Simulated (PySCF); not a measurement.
Molecule: `C[CH2][AlH2]`, C$_{2}$H$_{7}$Al.

Numbering as in the mapped SMILES `[CH3:1][CH2:2][AlH2:3]`; H(Xn) means a hydrogen on atom n.

Spin–spin couplings on one PBE0-D3(BJ)/def2-SVP geometry, PySCF 2.14, gas phase, non-relativistic, equivalent pairs averaged (without the spin–dipole term); isotopes ²⁷Al, ¹H, ¹³C; functional B3LYP.

**Question.** How do the couplings (Hz) change with the basis set? Times are CPU seconds on shared hosts with different chips, so compare them loosely. Far from the basis limit: 6-31G*, pcJ-0, def2-TZVP, cc-pVTZ.

**Answer.** 
```
    basis set  functions  ¹J(Al3,H(Al3))  ¹J(C1,H(C1))  ¹J(C2,H(C2))  ¹J(C2,Al3)  ¹J(C1,C2)  ²J(H(Al3),H(Al3))  ²J(H(C2),H(C2))  core-s
       6-31G*         60           215.0         140.7         132.2        96.8       47.2               32.1            -19.2     3.8
        pcJ-0         64           271.2         112.8         103.8        73.7       26.5               35.0            -18.2     4.8
    def2-TZVP        141           212.1         124.7         114.2        80.0       33.1               32.0            -15.9      10
        pcJ-1        155           278.1         132.3         121.4        89.8       35.6               38.4            -18.5      21
      cc-pVTZ        192           203.5         117.5         107.5        75.4       24.0               31.3            -15.5      15
aug-cc-pVTZ-J        300           277.8         133.3         121.7        89.9       33.0               41.2            -19.1      41
        pcJ-2        324           281.8         131.8         120.6        89.8       32.7               40.5            -18.8      49
```

The Fermi-contact term samples the wavefunction at the nucleus, which is why sets with added tight s functions (names with J) are made for couplings.

Hardware for the timed runs behind this: one thread of Arm Neoverse N1 (where recorded). Some machines were shared with other jobs.
